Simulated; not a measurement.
Program: an electronic-structure code.

input.yaml

```yaml
crystal:
  periodic: [false, false, false]
  atoms:
    - { symbol: Si, position_ang: [0.381242, 0.044918, -0.218769] }
    - { symbol: O, position_ang: [-0.074296, -0.231977, 1.327656] }
    - { symbol: Si, position_ang: [-0.588962, -0.487579, 2.859083] }
    - { symbol: H, position_ang: [-1.564561, -1.601262, 2.883345] }
    - { symbol: H, position_ang: [0.562196, -0.830992, 3.72371] }
    - { symbol: H, position_ang: [-1.236613, 0.7357, 3.383161] }
    - { symbol: H, position_ang: [1.851157, -0.0732, -0.337107] }
    - { symbol: H, position_ang: [-0.029709, 1.406823, -0.628519] }
    - { symbol: H, position_ang: [-0.258854, -0.943132, -1.11626] }
basis:
  gaussian: { orbitals: def2-SVP }
hamiltonian:
  xc: hf
neb:
  order_check: false
  images: 0
  f_tol: 0.05
  max_iterations: 8
  spring: 0.5
  final_atoms:
    - { symbol: Si, position_ang: [0.20917916, 0.1625592, -0.79521591] }
    - { symbol: O, position_ang: [0.7284023, -0.28625546, 1.18449005] }
    - { symbol: Si, position_ang: [-0.31690305, -0.46120107, 2.51912572] }
    - { symbol: H, position_ang: [-1.20552675, -1.60643226, 2.27554469] }
    - { symbol: H, position_ang: [0.55421833, -0.71177561, 3.68616136] }
    - { symbol: H, position_ang: [-1.06618003, 0.79273214, 2.66888845] }
    - { symbol: H, position_ang: [1.64958907, -0.48984306, 1.27295107] }
    - { symbol: H, position_ang: [-0.53028803, 1.38806841, -0.29408992] }
    - { symbol: H, position_ang: [-0.98089101, -0.76855329, -0.64155552] }
  initial_path:
    images:
      - { positions_ang: [[0.381242, 0.044918, -0.218769], [-0.074296, -0.231977, 1.327656], [-0.588962, -0.487579, 2.859083], [-1.564561, -1.601262, 2.883345], [0.562196, -0.830992, 3.72371], [-1.236613, 0.7357, 3.383161], [1.851157, -0.0732, -0.337107], [-0.029709, 1.406823, -0.628519], [-0.258854, -0.943132, -1.11626]] }
      - { positions_ang: [[0.30930246, 0.03518331, -0.17475637], [0.14837647, -0.1901206, 1.37852149], [-0.53035899, -0.4704247, 2.79301769], [-1.4970048, -1.52453412, 2.65754807], [0.47735792, -0.89400607, 3.72044582], [-1.18147891, 0.75423439, 3.29620383], [1.81011091, -0.06576578, -0.20132855], [-0.15091467, 1.36558023, -0.60180202], [-0.34379038, -0.99084767, -0.99154996]] }
      - { positions_ang: [[0.23736291, 0.02544863, -0.13074374], [0.37104893, -0.1482642, 1.42938698], [-0.47175598, -0.45327041, 2.72695239], [-1.42944859, -1.44780623, 2.43175114], [0.39251984, -0.95702015, 3.71718165], [-1.12634482, 0.77276878, 3.20924666], [1.76906481, -0.05833156, -0.0655501], [-0.27212034, 1.32433747, -0.57508505], [-0.42872676, -1.03856333, -0.86683992]] }
      - { positions_ang: [[0.16542337, 0.01571394, -0.08673112], [0.5937214, -0.1064078, 1.48025247], [-0.41315298, -0.43611611, 2.66088708], [-1.36189239, -1.37107835, 2.2059542], [0.30768177, -1.02003422, 3.71391747], [-1.07121074, 0.79130318, 3.12228949], [1.72801872, -0.05089734, 0.07022835], [-0.39332601, 1.2830947, -0.54836807], [-0.51366313, -1.086279, -0.74212988]] }
      - { positions_ang: [[0.09348382, 0.00597926, -0.04271849], [0.81639387, -0.0645514, 1.53111796], [-0.35454997, -0.41896181, 2.59482177], [-1.29433619, -1.29435046, 1.98015727], [0.22284369, -1.08304829, 3.7106533], [-1.01607665, 0.80983757, 3.03533232], [1.68697262, -0.04346313, 0.20600681], [-0.51453168, 1.24185193, -0.5216511], [-0.59859951, -1.13399467, -0.61741984]] }
      - { positions_ang: [[0.02154428, -0.00375543, 0.00129414], [1.03906633, -0.022695, 1.58198345], [-0.29594696, -0.40180751, 2.52875646], [-1.22677998, -1.21762258, 1.75436034], [0.13800561, -1.14606236, 3.70738912], [-0.96094256, 0.82837196, 2.94837515], [1.64592653, -0.03602891, 0.34178526], [-0.63573735, 1.20060916, -0.49493412], [-0.68353589, -1.18171034, -0.4927098]] }
      - { positions_ang: [[0.05907125, 0.0295075, -0.15800787], [0.97693353, -0.07540709, 1.50248477], [-0.30013818, -0.41368623, 2.52683031], [-1.22252934, -1.29538451, 1.85859721], [0.22124816, -1.05920501, 3.70314357], [-0.98199006, 0.82124399, 2.89247781], [1.64665904, -0.12679174, 0.52801842], [-0.61464749, 1.23810101, -0.45476528], [-0.74300691, -1.09907893, -0.52247894]] }
      - { positions_ang: [[0.09659823, 0.06277042, -0.31730988], [0.91480072, -0.12811918, 1.42298609], [-0.3043294, -0.42556494, 2.52490417], [-1.21827869, -1.37314645, 1.96283408], [0.3044907, -0.97234766, 3.69889802], [-1.00303755, 0.81411603, 2.83658047], [1.64739155, -0.21755457, 0.71425158], [-0.59355762, 1.27559286, -0.41459644], [-0.80247794, -1.01644752, -0.55224808]] }
      - { positions_ang: [[0.13412521, 0.09603335, -0.47661189], [0.85266791, -0.18083127, 1.34348741], [-0.30852061, -0.43744365, 2.52297802], [-1.21402804, -1.45090839, 2.06707095], [0.38773324, -0.88549031, 3.69465246], [-1.02408504, 0.80698807, 2.78068313], [1.64812406, -0.3083174, 0.90048474], [-0.57246776, 1.31308471, -0.3744276], [-0.86194896, -0.93381611, -0.58201723]] }
      - { positions_ang: [[0.17165218, 0.12929627, -0.6359139], [0.79053511, -0.23354337, 1.26398873], [-0.31271183, -0.44932236, 2.52105187], [-1.2097774, -1.52867032, 2.17130782], [0.47097579, -0.79863296, 3.69040691], [-1.04513254, 0.7998601, 2.72478579], [1.64885656, -0.39908023, 1.08671791], [-0.5513779, 1.35057656, -0.33425876], [-0.92141998, -0.8511847, -0.61178637]] }
      - { positions_ang: [[0.20917916, 0.1625592, -0.79521591], [0.7284023, -0.28625546, 1.18449005], [-0.31690305, -0.46120107, 2.51912572], [-1.20552675, -1.60643226, 2.27554469], [0.55421833, -0.71177561, 3.68616136], [-1.06618003, 0.79273214, 2.66888845], [1.64958907, -0.48984306, 1.27295107], [-0.53028803, 1.38806841, -0.29408992], [-0.98089101, -0.76855329, -0.64155552]] }
```

Command:

```bash
$ dft run input.yaml --threads 1 --pin off --max-ram 2048MiB --backend cpu --events-out ev --progress --plain --runs-dir out
```

Q: What does the program answer?

A: The program refused the input.

```
Error: 2 input errors — fix all and re-run
  1. invalid value for `neb.images`: must be ≥ 1; got 0
  2. invalid value for `neb.initial_path`: its number of entries is 11 where neb.images is 0 — a listed band holds both endpoints and every movable image in path order, neb.images + 2 = 2 entries, and is never re-spaced: set neb.images to 9, or list 2 entries
```

Timing: the run behind this (9 atoms in its input) lasted 0.02 s of wall time on one thread of Intel Xeon 6975P-C (Granite Rapids). The host was shared with other jobs. The program was a development build.
